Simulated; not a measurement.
**Nudged elastic band run: ClFH$_{2}$Si**

input.yaml

```yaml
crystal:
  periodic: [false, false, false]
  atoms:
    - { symbol: Si, position_ang: [0.24603, 0.003282, 0.124832] }
    - { symbol: F, position_ang: [0.303091, 0.025733, 1.742947] }
    - { symbol: H, position_ang: [1.633236, 0.047689, -0.390925] }
    - { symbol: Cl, position_ang: [-0.764092, 1.679693, -0.521067] }
    - { symbol: H, position_ang: [-0.490666, -1.209698, -0.299187] }
basis:
  gaussian: { orbitals: def2-SVP }
hamiltonian:
  xc: b3lyp
  dispersion: d4
neb:
  order_check: false
  images: 5
  f_tol: 0.05
  max_iterations: 60
  final_atoms:
    - { symbol: Si, position_ang: [0.21213744, -0.57466112, -0.85909324] }
    - { symbol: F, position_ang: [1.20928819, -0.07486409, 1.07684531] }
    - { symbol: H, position_ang: [0.83332104, 0.79765386, 1.04781035] }
    - { symbol: Cl, position_ang: [-0.39789192, 1.5206306, -0.61681103] }
    - { symbol: H, position_ang: [-0.92925575, -1.12206025, 0.00784861] }
  initial_path:
    images:
      - { positions_ang: [[0.24603, 0.003282, 0.124832], [0.303091, 0.025733, 1.742947], [1.633236, 0.047689, -0.390925], [-0.764092, 1.679693, -0.521067], [-0.490666, -1.209698, -0.299187]] }
      - { positions_ang: [[0.16403333, 0.00222462, 0.0831719], [0.53478668, 0.01707573, 1.65717628], [1.62834974, 0.03142778, -0.13770165], [-0.84307587, 1.69939677, -0.58437128], [-0.55649489, -1.20342591, -0.36167525]] }
      - { positions_ang: [[0.08203667, 0.00116723, 0.04151181], [0.76648236, 0.00841847, 1.57140557], [1.62346349, 0.01516657, 0.11552169], [-0.92205974, 1.71910054, -0.64767557], [-0.62232378, -1.19715381, -0.4241635]] }
      - { positions_ang: [[4.0e-05, 0.00010985, -0.00014829], [0.99817804, -0.0002388, 1.48563485], [1.61857723, -0.00109465, 0.36874504], [-1.00104361, 1.73880431, -0.71097985], [-0.68815266, -1.19088172, -0.48665175]] }
      - { positions_ang: [[0.07073915, -0.19148047, -0.28646328], [1.06854809, -0.0251139, 1.34937167], [1.35682517, 0.26515486, 0.59510015], [-0.79999305, 1.66607974, -0.67959024], [-0.76852036, -1.16794123, -0.3218183]] }
      - { positions_ang: [[0.14143829, -0.38307079, -0.57277826], [1.13891814, -0.04998899, 1.21310849], [1.09507311, 0.53140436, 0.82145525], [-0.59894249, 1.59335517, -0.64820063], [-0.84888805, -1.14500074, -0.15698484]] }
      - { positions_ang: [[0.21213744, -0.57466112, -0.85909324], [1.20928819, -0.07486409, 1.07684531], [0.83332104, 0.79765386, 1.04781035], [-0.39789192, 1.5206306, -0.61681103], [-0.92925575, -1.12206025, 0.00784861]] }
```

Command:

```bash
$ dft run input.yaml --threads 1 --pin off --max-ram 2048MiB --backend cpu --events-out ev --progress --plain --runs-dir out
```

Output, in part (warnings, iteration lines, the closing report on the highest movable image, with atoms numbered from 0):

```
NEB end point (image 0): max|allowed force component| = 2.658e-2 eV/Å (the criterion of neb.relax_end_points is 1.000e-2)
NEB end point (image 6): max|allowed force component| = 3.337e-2 eV/Å (the criterion of neb.relax_end_points is 1.000e-2)
NEB iter   1: max|band force component| = 2.638e1 eV/Å  barrier→ = 7.0640 eV  barrier← = 4.1892 eV  Δτ_max = 0.1886 Å  (167 SCF iters)
NEB iter   2: max|band force component| = 2.991e0 eV/Å  barrier→ = 3.7697 eV  barrier← = 0.8949 eV  Δτ_max = 0.1897 Å  (142 SCF iters)
NEB iter   3: max|band force component| = 1.300e0 eV/Å  barrier→ = 3.4785 eV  barrier← = 0.6037 eV  Δτ_max = 0.1945 Å  (134 SCF iters)
NEB iter   4: max|band force component| = 9.917e-1 eV/Å  barrier→ = 3.8049 eV  barrier← = 0.9302 eV  Δτ_max = 0.2000 Å  (138 SCF iters)
NEB iter   5: max|band force component| = 2.383e0 eV/Å  barrier→ = 3.6157 eV  barrier← = 0.7410 eV  Δτ_max = 0.0989 Å  (137 SCF iters)
NEB iter   6: max|band force component| = 4.653e0 eV/Å  barrier→ = 3.5744 eV  barrier← = 0.6997 eV  Δτ_max = 0.0498 Å  (129 SCF iters)
NEB iter   7: max|band force component| = 1.367e0 eV/Å  barrier→ = 3.3051 eV  barrier← = 0.4303 eV  Δτ_max = 0.0655 Å  (122 SCF iters)
NEB iter   8: max|band force component| = 6.135e-1 eV/Å  barrier→ = 3.2926 eV  barrier← = 0.4179 eV  Δτ_max = 0.0542 Å  (124 SCF iters)
NEB iter   9: max|band force component| = 1.958e0 eV/Å  barrier→ = 3.3516 eV  barrier← = 0.4769 eV  CI = image 2  Δτ_max = 0.1023 Å  (122 SCF iters)
NEB iter  10: max|band force component| = 6.630e-1 eV/Å  barrier→ = 3.5512 eV  barrier← = 0.6765 eV  CI = image 2  Δτ_max = 0.0489 Å  (123 SCF iters)
NEB iter  11: max|band force component| = 1.672e-1 eV/Å  barrier→ = 3.5639 eV  barrier← = 0.6892 eV  CI = image 2  Δτ_max = 0.0220 Å  (125 SCF iters)
NEB iter  12: max|band force component| = 1.176e-1 eV/Å  barrier→ = 3.5614 eV  barrier← = 0.6866 eV  CI = image 2  Δτ_max = 0.0153 Å  (117 SCF iters)
NEB iter  13: max|band force component| = 3.766e-2 eV/Å  barrier→ = 3.5605 eV  barrier← = 0.6858 eV  CI = image 2  Δτ_max = 0.0000 Å  (239 SCF iters)
Total energy: -23141.33693265 eV, -850.4284465133 hartree
Atom 0 at     0.207085    -0.035079    -0.406105 Å, force    -0.009270     0.001723    -0.024519 eV/Å
Atom 1 at     0.904636     0.040536     1.422474 Å, force    -0.001272     0.004674     0.035258 eV/Å
Atom 2 at     1.609488     0.038225     0.484570 Å, force     0.016151    -0.003376    -0.009693 eV/Å
Atom 3 at    -1.002469     1.649837    -0.589540 Å, force    -0.002136     0.000912     0.000593 eV/Å
Atom 4 at    -0.791142    -1.146820    -0.254799 Å, force    -0.003473    -0.003933    -0.001638 eV/Å
Dipole moment:     0.137497    -0.205277    -0.135621 e Å
```

The run converged. Neighbouring images differ by up to 2.4 eV, so the band resolves the path poorly. A vibrational analysis at the climbing image gives one clearly imaginary mode, 1246i cm⁻¹: a first-order saddle point. The orbitals stay closed-shell, which can raise the energy where a bond breaks towards radicals; this wasn't checked here.

Final band (atoms are numbered from 1 in the order of the input):

| image | path coordinate (Å) | energy (kcal/mol) | Si1–F2 (Å) | Si1–H3 (Å) | F2–H3 (Å) |
| --- | --- | --- | --- | --- | --- |
| 0 | 0.00 | 0.0 | 1.62 | 1.48 | 2.51 |
| 1 | 0.67 | 27.3 | 1.66 | 1.48 | 1.86 |
| 2 | 1.33 | 82.1 | 1.96 | 1.66 | 1.17 |
| 3 | 1.91 | 71.0 | 2.29 | 2.33 | 0.94 |
| 4 | 2.49 | 69.7 | 2.34 | 2.76 | 0.93 |
| 5 | 3.07 | 68.4 | 2.34 | 2.71 | 0.93 |
| 6 | 3.65 | 66.3 | 2.23 | 2.43 | 0.95 |

Time of the run: 100 s on 1 thread of Arm Neoverse V1, on a shared host, peak memory 0.11 GiB.
